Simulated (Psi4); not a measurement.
# NSF3 (thiazyl trifluoride): MP2/def2-SVPD

Aim: the energy change on altering one bond length of NSF3 (thiazyl trifluoride) at MP2/def2-SVPD, from 2 runs. 

The calculation is run with Psi4 1.11.

1 further run of the same task is left out (it didn't finish).

## (1) Starting point

The species is NSF3 (5 atoms), meant as a singlet with charge 0. As SMILES, `N#S(F)(F)F`. Geometry: relaxed at PBE0-D4/def2-TZVP.

Bond lengths: N1–S2 1.409 Å, S2–F3 1.555 Å, S2–F4 1.555 Å, S2–F5 1.555 Å. Angles: N1–S2–F3 122.6°, N1–S2–F4 122.6°, N1–S2–F5 122.6°, F3–S2–F4 93.7°, F3–S2–F5 93.7°, F4–S2–F5 93.7°.

## (2) A single-point energy at MP2/def2-SVPD

job.in reads:

```
memory 2200 mb

molecule m {
  N     -0.66070494    -0.00784236     3.00727236
  S     -0.08945963    -0.00105825     0.40721708
  F      1.93388902    -1.77501975    -0.77286019
  F     -2.09498818    -0.60019591    -1.65490876
  F      0.91124483     2.38409738    -0.98672050
  units au
  symmetry c1
}

set globals {
  puream          true
  e_convergence   1e-09
  d_convergence   1e-08
  scf_type        pk
  num_frozen_docc 9
  mp2_type        conv
}

energy_value, wavefunction = energy('mp2/def2-SVPD', return_wfn=True)
```

Run with:

```bash
$ psi4 -i job.in -o job.out -n 1
```

job.out:

```text
[...]
  Running in c1 symmetry.
[...]
  Nuclear repulsion =  284.226728961951039
[...]
  Multiplicity = 1
[...]
  Nalpha       = 25
  Nbeta        = 25
[...]
    Number of basis functions: 116
[...]
   @RHF iter   1:  -749.46738947160270    4.53882e-01   6.45263e-03 DIIS/ADIIS
[...]
   @RHF iter  11:  -749.70449295237665   -5.01359e-11   7.72589e-09 DIIS
[...]
    Orbital Energies [Eh]
    ---------------------
    Doubly Occupied:
       1A    -92.315178     2A    -26.414587     3A    -26.414563
       4A    -26.414561     5A    -15.612566     6A     -9.303700
       7A     -6.994806     8A     -6.994806     9A     -6.993818
      10A     -1.781453    11A     -1.685930    12A     -1.685929
      13A     -1.290689    14A     -1.007047    15A     -0.889279
      16A     -0.889278    17A     -0.819996    18A     -0.796942
      19A     -0.796941    20A     -0.738728    21A     -0.738728
      22A     -0.731506    23A     -0.584224    24A     -0.488500
      25A     -0.488499
[...]
  @RHF Final Energy:  -749.70449295237665
   => Energetics <=
    Nuclear Repulsion Energy =            284.2267289619510393
    One-Electron Energy =               -1602.1179345122350242
    Two-Electron Energy =                 568.1867125979073307
    Total Energy =                       -749.7044929523766541
[...]
 Multipole Moments:
 ------------------------------------------------------------------------------------
     Multipole            Electronic (a.u.)      Nuclear  (a.u.)        Total (a.u.)
 ------------------------------------------------------------------------------------
 L = 1.  Multiply by 2.5417464519 to convert [e a0] to [Debye]
 Dipole X            :          0.5258801           -0.3438495            0.1820306
 Dipole Y            :          0.0062431           -0.0040747            0.0021685
 Dipole Z            :         -2.3935963            1.5651108           -0.8284855
 Magnitude           :                                                    0.8482500
[...]
	SCS-MP2 Total Energy (a.u.)        :  -750.59193773625611
	SOS-MP2 Total Energy (a.u.)        :  -750.50487057663963
	SCSN-MP2 Total Energy (a.u.)       :  -750.16420755515139
[...]
	SOS-PI-MP2 Total Energy (a.u.)     :  -750.63826684735011
[...]
	MP2 Total Energy (a.u.)            :  -750.63267578477837
[...]
```

It took 13 s on 1 thread of Intel Xeon Platinum 8259CL at 2.50GHz (Skylake/Cascade Lake), shared host; peak memory 0.94 GiB.

## (3) The distorted shape, same level

f3ns.py reads:

```python
import psi4

psi4.set_memory('2200 MB')
psi4.set_num_threads(1)
psi4.set_output_file('output.dat', False)

geom = psi4.geometry("""
0 1
N     -1.86154653    -2.87001966     4.67999179
S     -1.29030122    -2.86323555     2.07993651
F      0.73304744    -4.63719705     0.89985923
F     -3.29582976    -3.46237321     0.01781067
F      0.91124483     2.38409738    -0.98672050
units au
symmetry c1
no_reorient
no_com
""")

options = {'basis': 'def2-SVPD', 'puream': True, 'e_convergence': 1e-09, 'd_convergence': 1e-08, 'scf_type': 'pk', 'num_frozen_docc': 9, 'mp2_type': 'conv'}
psi4.set_options(options)

energy_value, wavefunction = psi4.energy('mp2', molecule=geom, return_wfn=True)
print('E =', round(energy_value, 9))
```

Run with:

```bash
$ python f3ns.py
```

output.dat:

```text
[...]
  Running in c1 symmetry.
[...]
  Nuclear repulsion =  236.845827002925745
[...]
  Multiplicity = 1
[...]
  Nalpha       = 25
  Nbeta        = 25
[...]
    Number of basis functions: 116
[...]
   @RHF iter   1:  -749.11356039474606   -2.31954e-02   7.21129e-03 ADIIS/DIIS
[...]
   @RHF iter  21:  -749.46611932919484   -5.32054e-11   7.10210e-09 DIIS
[...]
    Orbital Energies [Eh]
    ---------------------
    Doubly Occupied:
       1A    -92.358672     2A    -26.510356     3A    -26.510340
       4A    -26.120588     5A    -15.795932     6A     -9.363066
       7A     -7.052955     8A     -7.051445     9A     -7.050947
      10A     -1.834474    11A     -1.767157    12A     -1.430500
      13A     -1.310848    14A     -1.065239    15A     -0.942692
      16A     -0.915302    17A     -0.893742    18A     -0.850007
      19A     -0.819141    20A     -0.738879    21A     -0.662759
      22A     -0.637510    23A     -0.455106    24A     -0.455090
      25A     -0.381704
[...]
  @RHF Final Energy:  -749.46611932919484
   => Energetics <=
    Nuclear Repulsion Energy =            236.8458270029257449
    One-Electron Energy =               -1506.6749829797486200
    Two-Electron Energy =                 520.3630366476280642
    Total Energy =                       -749.4661193291948393
[...]
 Multipole Moments:
 ------------------------------------------------------------------------------------
     Multipole            Electronic (a.u.)      Nuclear  (a.u.)        Total (a.u.)
 ------------------------------------------------------------------------------------
 L = 1.  Multiply by 2.5417464519 to convert [e a0] to [Debye]
 Dipole X            :         47.1305645          -48.5394826           -1.4089181
 Dipole Y            :        113.7881618         -117.3411623           -3.5530005
 Dipole Z            :        -63.7144322           65.4174713            1.7030391
 Magnitude           :                                                    4.1844002
[...]
	SCS-MP2 Total Energy (a.u.)        :  -750.42027214658356
	SOS-MP2 Total Energy (a.u.)        :  -750.33028328063415
	SCSN-MP2 Total Energy (a.u.)       :  -749.94126054140827
[...]
	SOS-PI-MP2 Total Energy (a.u.)     :  -750.47431060587394
[...]
	MP2 Total Energy (a.u.)            :  -750.45622255324281
[...]
```

On the terminal:

```text
E = -750.456222553
```

Wall time 13 s (1 thread of Intel Xeon Platinum 8259CL at 2.50GHz (Skylake/Cascade Lake), shared host); peak memory 0.94 GiB.

## (4) Summary of results

At MP2/def2-SVPD, 9 core orbitals frozen:

| quantity | value |
| --- | --- |
| first shape: total energy | -750.63268 Eh |
| first shape: HOMO energy (Hartree–Fock orbitals) | -13.29 eV |
| first shape: LUMO energy (Hartree–Fock orbitals) | 1.65 eV |
| first shape: HOMO–LUMO gap (Hartree–Fock orbitals) | 14.94 eV |
| first shape: correlation energy (9 core orbitals frozen) | -928.2 mEh |
| distorted shape: total energy | -750.45622 Eh |
| distorted shape: HOMO energy (Hartree–Fock orbitals) | -10.39 eV |
| distorted shape: LUMO energy (Hartree–Fock orbitals) | -5.08 eV |
| distorted shape: HOMO–LUMO gap (Hartree–Fock orbitals) | 5.31 eV |
| distorted shape: correlation energy (9 core orbitals frozen) | -990.1 mEh |
| energy change with the S2–F5 bond stretched from 1.555 to 3.421 Å | 4.802 eV |

**Reading.** One bond (distorted shape) is far stretched, which a spin-restricted single reference describes badly; perturbation theory on it can break down and give far too much correlation. With the S2–F5 bond stretched from 1.555 to 3.421 Å the energy rises by 4.80 eV (463 kJ/mol). The first shape isn't relaxed at this level, so the change isn't measured from a minimum. A restricted reference can't describe the breaking bond well at this length.
